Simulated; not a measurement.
in.yaml

```yaml
crystal:
  periodic: [false, false, false]
  atoms:
    - {symbol: Si, position_ang: [0.000000, 0.000000, 0.000000]}
    - {symbol: H, position_ang: [0.000000, 0.000000, 3.356000]}
basis:
  gaussian: {orbitals: STO-3G, point_charges: [{charge: -0.50, position_ang: [4.977, -0.394, 0.866]}]}
total_charge: 1
magnetization: {spin_polarized: false}
correlation: {method: ccsdtq, electrons: all}
scf: {lower_state_search: full}
output: {forces: true}
```

```sh
$ dft run in.yaml --threads 1 --pin off --events-out ev --progress --plain --max-ram 2393MiB
```

Log:

```
139 factors; integrals over basis functions are off by at most 2.6e-8 eV
mean field evaluation 1: about -7765.0611 eV, gradient 1.1e1 eV
mean field evaluation 2: about -7765.0624 eV, gradient 1.1e1 eV
mean field evaluation 4: about -7772.6907 eV, gradient 6.5e0 eV
mean field evaluation 8: about -7773.1289 eV, gradient 4.8e-1 eV
mean field evaluation 16: about -7767.8442 eV, gradient 9.8e0 eV
mean field evaluation 32: about -7773.1499 eV, gradient 2.3e-6 eV
mean field evaluation 64: about -7772.7197 eV, gradient 4.3e0 eV
mean field evaluation 96: about -7767.5644 eV, gradient 6.1e-1 eV
mean field -7773.14991058 eV, -285.6579903834 hartree, gradient 1.4e-6 eV, S^2 0.000000; 9 other end points of the search recorded, 0 dependent functions left out; unrestricted orbitals would lower it
mean field evaluation 128: about -7778.3631 eV, gradient 4.1e-1 eV
determinant -7773.14991058 eV, -285.6579903834 hartree, with singles and doubles -7778.18009195 eV, -285.8428461394 hartree
determinant -7771.16387504 eV, -285.5850049238 hartree, with singles and doubles -7777.24765260 eV, -285.8085796253 hartree
mean field evaluation 160: about -7775.5405 eV, gradient 7.5e0 eV
...
unrestricted determinant -7778.36539525 eV, -285.8496559100 hartree, S^2 0.9937
reference -7773.14991058 eV, -285.6579903834 hartree; 7, 7 occupied and 3, 3 virtual orbitals, 139 factors
second order -3.98782452 eV of doubles, -0.00000000 eV of singles
...
cycle  22  -6.04082207 eV  change   -1.1e-4 eV  update   5.5e-5
cycle  23  -6.04084940 eV  change   -2.7e-5 eV  update   1.1e-5
cycle  24  -6.04087773 eV  change   -2.8e-5 eV  update   2.3e-5
cycle  25  -6.04090391 eV  change   -2.6e-5 eV  update   3.9e-6
cycle  26  -6.04091053 eV  change   -6.6e-6 eV  update   8.6e-7
cycle  27  -6.04091209 eV  change   -1.6e-6 eV  update   5.2e-7
cycle  28  -6.04091296 eV  change   -8.7e-7 eV  update   3.1e-7
cycle  29  -6.04091195 eV  change    1.0e-6 eV  update   1.5e-7
cycle  30  -6.04091147 eV  change    4.8e-7 eV  update   1.2e-7
cycle  31  -6.04091112 eV  change    3.5e-7 eV  update   1.1e-7
WARN: these amplitudes may be one of several solutions (largest doubles amplitude 0.86, level shift 12.95 eV)
the calculation of the forces begins
Total energy: -7779.19082169 eV, -285.8799897722 hartree
Atom 0 at     0.000000     0.000000     0.000000 Å, force     0.288114    -0.022808     0.227093 eV/Å
Atom 1 at     0.000000     0.000000     3.356000 Å, force    -0.002157     0.000171    -0.175882 eV/Å
Dipole moment:     0.025280    -0.002001    -0.214643 e Å
```

Forces (eV/Å):
```
Si   0.288 -0.023  0.227
H   -0.002  0.000 -0.176
```

The T1 diagnostic is 0.031.

Ran on 1 thread of Arm Neoverse V1, shared host: 10 s wall, 0.26 GiB peak host memory.
